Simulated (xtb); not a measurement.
xtb input:

```bash
xtb mol.xyz --gfn 2 --sp --chrg 1 --uhf 0
```
mol.xyz:
```
5

P      0.00000000     0.00000000     0.00000000
H      0.01153407     1.31627200    -0.47059855
H      1.13540986    -0.67067869    -0.46389931
H     -1.14728752    -0.65050087    -0.46340908
H      0.00034359     0.00490756     1.39790694
```

Q: Which total energy does the run end on?

A: -4.07746 Eh (GFN2-xTB).
